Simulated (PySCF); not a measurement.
A structure optimised at PBE0-D3(BJ)/def2-SVP (Å):
```
atom  x, y, z in Å
C1     1.5487    0.6788   -0.2092
C2     0.6234    0.1927    0.8749
C3     0.0908   -1.2127    0.8773
C4    -0.8443   -0.0591    0.6442
C5    -1.5048    0.1540   -0.6924
H6     2.5952    0.4325    0.0307
H7     1.3220    0.2186   -1.1820
H8     1.4838    1.7717   -0.3347
H9     0.8609    0.5992    1.8647
H10    0.3323   -1.8377    0.0108
H11    0.0373   -1.7625    1.8208
H12   -1.4861    0.1991    1.4942
H13   -2.4346   -0.4319   -0.7680
H14   -0.8574   -0.1556   -1.5258
H15   -1.7650    1.2134   -0.8488
```

Neutral, closed shell.

(1) Which heavy atoms are bonded, and with what formal order?

(2) Which species is it?

(3) Name the point group.

(4) Which rings does it hold (smallest set)?

(5) Classify the heavy atoms.

(6) What is the arrangement about C3?

(7) What is the arrangement about C1?

## Answers

(1) C1–C2 1.51 Å (single); C2–C3 1.50 Å (single); C3–C4 1.50 Å (single); C4–C5 1.51 Å (single); C2–C4 1.51 Å (single). Bonds to hydrogen (Å): C1–H6 1.10; C1–H7 1.10; C1–H8 1.10; C2–H9 1.10; C3–H10 1.10; C3–H11 1.09; C4–H12 1.10; C5–H13 1.10; C5–H14 1.10; C5–H15 1.10.

(2) `C[C@@H]1C[C@@H]1C`, C5H10.

(3) Cs (tolerance 0.08 Å).

(4) C2–C3–C4 (3 members).

(5) C1/C5: methyl carbon; C2/C4: three-membered-ring carbon; C3: three-membered-ring carbon.

(6) It has 4 neighbours (C2, C4, H10, H11) and has angles from 60.2° to 119.3°.

(7) It has 4 neighbours (C2, H6, H7, H8) and is tetrahedral (angles from 107.1° to 112.0°).

These are computed values.

The PBE0-D3(BJ)/def2-SVP geometry optimisation behind this (15 atoms in its input) took 47 s of wall time on one thread of Intel Xeon Platinum 8488C, with a peak memory of 0.48 GiB. The host was shared with other jobs.
